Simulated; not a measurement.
`N#CCOCF` + `C=C` → `C=CCOCF` + `C#N`  (formal exchange of groups at a C–C bond)

Isolated molecules relaxed with PBE0-D4/def2-TZVP; ΔE leaves out vibrations. CCSD(T)/CBS is the MP2 limit (def2-TZVPP, def2-QZVPP) plus CCSD(T) − MP2 in def2-TZVPP, frozen cores. This one scheme is used for every species. DFT in def2-TZVPP. B3LYP here is the variant with VWN-RPA as its local correlation; programs differ in this. One conformer a species, not always the lowest.

| level | ΔE (kJ/mol) |
| --- | --- |
| PBE-D4 | 3.3 |
| B3LYP-D4 | 2.4 |
| B3LYP | 5.4 |
| CCSD(T)/def2-TZVPP | -1.5 |

Problem. What does CCSD(T)/CBS give? (An estimate is asked.)

Solution. The calculation gave: -3.2 kJ/mol. The listed levels differ from it by 6.5, 5.6, 8.6, 1.7 kJ/mol.

Largest T1 diagnostic among the species: 0.014.

In def2-TZVPP, CCSD(T) changes the Hartree–Fock value by −7.9 kJ/mol (the triples alone add −0.9 kJ/mol) and MP2 changes it by −8.8 kJ/mol. The D4 term adds −3.0 kJ/mol with B3LYP and −1.8 kJ/mol with PBE0; it sums over pairs of atoms, weighted by their polarisabilities, and B3LYP, whose exchange is more repulsive, gets the larger term.

CCSD(T)/CBS has its own doubt, a few kJ/mol and more with outer-core shells, so smaller differences from it don't rank the levels.

Wall times of runs on species here (3 to 13 atoms): PBE-D4/def2-TZVPP single point (4 runs), 0.35 to 3.1 s each; CCSD(T)/def2-TZVPP single point (4 runs), 0.6 s to 7.5 min each. They ran on 2 to 4 threads of various AMD EPYC and Arm Neoverse processors (where recorded). Some hosts were shared, so the times are rough. The program was a development build.
